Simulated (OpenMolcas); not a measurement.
# A workflow on N2H (dinitrogen monohydride), part 2 of 2

OpenMolcas 26.06.

## Step 5: A single-point energy at SC-NEVPT2(5,5)/STO-3G (run 4)

step4.input reads:

```
&GATEWAY
  BasLib=$CurrDir
  Coord
  3
  bohr
  N      1.50636872    -2.13122556     0.60314389
  N     -0.34403220    -1.39610320    -0.33468939
  H     -0.83501328     1.55794691    -0.29494845
  Basis=STO-3G
  Group=NoSym

&SEWARD

&RASSCF
  FileOrb=$CurrDir/step2.RasOrb
  Spin=2
  Nactel=5 0 0
  Inactive=5
  Ras2=5
  OrbListing=Nothing
  OrbAppear=Compact

&CASPT2
  SC-NEVPT2
  Frozen=2
```

The basis set STO-3G is read from a file made from the Basis Set Exchange's data (not shown).

The run is started by

```sh
$ export MOLCAS_MEM=1860
$ pymolcas step4.input > step4.log
```

The program printed, shortened:

```text
--- Start Module: gateway ---
[...]
--- Stop Module: gateway /rc=_RC_ALL_IS_WELL_ ---
[...]
      Basis functions           11
[...]
--- Start Module: rasscf ---
[...]
      Number of active orbitals                  5
[...]
      Spin quantum number                      0.5
[...]
      Active orbitals                            5
[...]
      Number of CSFs                            75
[...]
      Number of root(s) required                 1
[...]
      Convergence after  4 iterations
[...]
      printout of CI-coefficients larger than  0.05 for root  1
      energy=    -108.054690
      conf/sym  11111     Coeff  Weight
             1  22u00  -0.94797 0.89865
             6  2udu0   0.11440 0.01309
            16  2uud0   0.06640 0.00441
            30  20u20  -0.13752 0.01891
            35  ududu  -0.06362 0.00405
            36  uduud  -0.10868 0.01181
[...]
      Natural orbitals and occupation numbers for root  1
      sym 1:   1.905605   1.905452   1.000991   0.093372   0.094579
      ************************************************************************************************************************
      *                                                    Final results                                                     *
[...]
::    RASSCF root number  1 Total energy:   -108.05468966
[...]
      Total electronic charge=   15.000000
      Total            charge=   -0.000000
[...]
      Dipole Moment (debye):
      Origin of the operator (angstrom)=    0.2815   -0.8722    0.0631
                   X= -2.9322E-02               Y=  2.0942E-01               Z=  5.8248E-03           Total=  2.1154E-01
      Quadrupole Moment (debye*angstrom):
[...]
--- Stop Module: rasscf /rc=_RC_ALL_IS_WELL_ ---
--- Start Module: caspt2 ---
[...]
 ###    WARNING: User changed nr of frozen orbitals.                         ###
 ###############################################################################
[...]
      E2 (Variational):          -0.0477165097
[...]
      E2 (Variational):          -0.0474404931
      Total energy:            -108.1021301569
[...]
      Reference weight:           0.98220
[...]
::    SC-NEVPT2 Root  1     Total energy:   -108.10213016
[...]
--- Stop Module: caspt2 /rc=_RC_ALL_IS_WELL_ ---
[...]
```

It took 1.5 s on 1 thread of Arm Neoverse V2, shared host; peak memory 0.37 GiB.

## Step 6: A single-point energy at MRCI(5,5)/STO-3G (run 5)

step5.inp reads:

```
* HN2 MRCI
>>> EXPORT MOLCAS_PRINT=2

&GATEWAY
  BASLIB = $CurrDir
  COORD
  3
  bohr
  N      1.50636872    -2.13122556     0.60314389
  N     -0.34403220    -1.39610320    -0.33468939
  H     -0.83501328     1.55794691    -0.29494845
  BASIS = STO-3G
  GROUP = NoSym

&SEWARD

&RASSCF
  FILEORB = $CurrDir/step2.RasOrb
  SPIN = 2
  NACTEL = 5 0 0
  INACTIVE = 5
  RAS2 = 5
  ORBLISTING = Nothing
  ORBAPPEAR = Compact

&MOTRA
  LUMORB
  FROZEN = 2

&GUGA
  ELECTRONS = 11
  SPIN = 2
  INACTIVE = 3
  ACTIVE = 5
  CIALL = 1

&MRCI
  SDCI
```

The basis set STO-3G is read from a file made from the Basis Set Exchange's data (not shown).

The run is started by

```sh
$ export MOLCAS_MEM=1860
$ pymolcas step5.inp > step5.log
```

The program printed, shortened:

```text
--- Start Module: gateway ---
[...]
--- Stop Module: gateway /rc=_RC_ALL_IS_WELL_ ---
[...]
      Basis functions           11
[...]
      Number of active orbitals                  5
[...]
      Spin quantum number                      0.5
[...]
      Active orbitals                            5
[...]
      Number of CSFs                            75
[...]
      Number of root(s) required                 1
[...]
      Convergence after  4 iterations
[...]
      printout of CI-coefficients larger than  0.05 for root  1
      energy=    -108.054690
      conf/sym  11111     Coeff  Weight
             1  22u00  -0.94797 0.89865
             6  2udu0   0.11440 0.01309
            16  2uud0   0.06640 0.00441
            30  20u20  -0.13752 0.01891
            35  ududu  -0.06362 0.00405
            36  uduud  -0.10868 0.01181
[...]
      Natural orbitals and occupation numbers for root  1
      sym 1:   1.905605   1.905452   1.000991   0.093372   0.094579
      ************************************************************************************************************************
      *                                                    Final results                                                     *
[...]
::    RASSCF root number  1 Total energy:   -108.05468966
[...]
      Dipole Moment (debye):
      Origin of the operator (angstrom)=    0.2815   -0.8722    0.0631
                   X= -2.9322E-02               Y=  2.0942E-01               Z=  5.8248E-03           Total=  2.1154E-01
      Quadrupole Moment (debye*angstrom):
[...]
      *** WARNING: Default frozen orbitals is overwritten by user input.
      *** Default values:   2
[...]
--- Start Module: guga ---
[...]
--- Stop Module: guga /rc=_RC_ALL_IS_WELL_ ---
--- Start Module: mrci ---
[...]
       (But an ACPF correction will be computed)
       USE THE DEFAULT ACPF G-VALUE GFAC=  0.18181818181818182
[...]
                      CI ENERGY:  -108.11624755
[...]
                ACPF CORRECTION:    -0.00196357
[...]
      Total electronic charge=   15.000000
      Total            charge=   -0.000000
[...]
     ACPF CORRECTION:     -0.00196357
[...]
  CI State   1     Total energy:   -108.11624755     QDav:     -0.00241705     QACPF:     -0.00196357
[...]
--- Stop Module: mrci /rc=_RC_ALL_IS_WELL_ ---
[...]
```

Run time: 2.6 s. Hardware: 1 thread of Arm Neoverse V2, shared host; peak memory 0.37 GiB.

## Step 7: What came out

This closing draws on all 2 parts.

| quantity | value |
| --- | --- |
| run 1, UHF/STO-3G: total energy | -107.95590 Eh |
| run 1, UHF/STO-3G: dipole moment | 0.47 D |
| run 1, UHF/STO-3G: HOMO energy (highest over α and β) | -9.79 eV |
| run 1, UHF/STO-3G: LUMO energy (lowest over α and β) | 6.82 eV |
| run 1, UHF/STO-3G: ⟨S²⟩ | 1.170 |
| run 2, CASSCF(5,5)/STO-3G: total energy | -108.05469 Eh |
| run 2, CASSCF(5,5)/STO-3G: dipole moment (CASSCF density) | 0.21 D |
| run 4, SC-NEVPT2(5,5)/STO-3G: total energy | -108.10213 Eh |
| run 4, SC-NEVPT2(5,5)/STO-3G: dipole moment (CASSCF density) | 0.21 D |
| run 5, MRCI(5,5)/STO-3G: total energy | -108.11625 Eh |
| run 5, MRCI(5,5)/STO-3G: dipole moment (CASSCF density) | 0.21 D |
| run 3, CASPT2(5,5)/STO-3G | no result (crashed) |

What this shows: ⟨S²⟩ (run 1, UHF/STO-3G) is 1.17 where a pure doublet has 0.75: the reference is spin-contaminated. 1 of the 5 runs did not end normally.
